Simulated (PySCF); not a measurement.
C₃H₄N₂, SMILES c1cn[nH]c1, point group Cs.

Force field and properties: B3LYP/pcSseg-1 (PySCF, grid level 2). Vibrational terms come from second-order perturbation theory with semi-diagonal cubic constants, by steps of ±0.6 along the normal coordinates of each isotopologue. The parent has the commonest isotopes.

Equilibrium geometry (Å):

```
atom        x        y        z
  C1   0.5231   0.8468   0.2234
  C2   1.1734  -0.3596  -0.1213
  N3   0.3072  -1.3318  -0.3896
  N4  -0.8982  -0.7552  -0.2188
  C5  -0.8214   0.5495   0.1486
  H6   0.9696   1.7950   0.4879
  H7   2.2357  -0.5598  -0.1849
  H8  -1.7297  -1.3079  -0.3692
  H9  -1.7055   1.1470   0.3232
```

**Question.** How much do zero-point and thermal motion change the parent's shieldings?

**Answer.** 
```
atom  σe (ppm)  anharmonic part, 0 K  harmonic part, 0 K  Δσ at 0 K  Δσ at 500 K  Δσ at 700 K
  C1     69.85                 -1.42               -2.94      -4.36        -5.09        -5.87
  C2     34.49                 -1.76               -2.41      -4.17        -4.98        -5.80
  N3    -90.88                 -5.31               -7.59     -12.90       -15.69       -18.62
  N4     34.57                 -2.34               -5.55      -7.89        -8.62        -9.55
  C5     48.65                 -1.98               -3.22      -5.20        -6.35        -7.46
  H6     25.21                 -0.11               -0.30      -0.40        -0.44        -0.48
  H7     23.96                 -0.15               -0.31      -0.46        -0.50        -0.55
  H8     22.31                 -0.04               -0.39      -0.44        -0.43        -0.44
  H9     24.15                 -0.12               -0.31      -0.43        -0.47        -0.52
```

**Question.** And the bond lengths, in the parent and with ²H at 7?

**Answer.** 
```
 bond  re (Å)  ⟨r⟩ at 0 K  between mean positions  ⟨r⟩, labelled
C1–C2  1.4132      1.4218                  1.4200         1.4216
C2–N3  1.3294      1.3354                  1.3336         1.3353
N3–N4  1.3471      1.3572                  1.3554         1.3572
N4–C5  1.3576      1.3668                  1.3649         1.3668
C5–C1  1.3790      1.3856                  1.3837         1.3856
C1–H6  1.0810      1.1008                  1.0836         1.1008
C2–H7  1.0829      1.1033                  1.0872         1.0979
N4–H8  1.0097      1.0298                  1.0083         1.0298
C5–H9  1.0813      1.1014                  1.0841         1.1014
```

**Question.** What are the dipole moments?

**Answer.** 2.309 D at equilibrium; averaged at 0 K: parent 2.256 D; ²H at 7 2.249 D; ²H at 8 2.260 D. Measured: 2.214 D (NIST CCCBDB Release 22 (SRD 101), experimental dipoles).

The study (187 SCF points, 105 basis functions) took 21 min on 1 thread of Intel Xeon Platinum 8488C (shared host) (rough), peak memory 0.57 GiB, launched as `OMP_NUM_THREADS=1 python ens_run.py task.json out`.
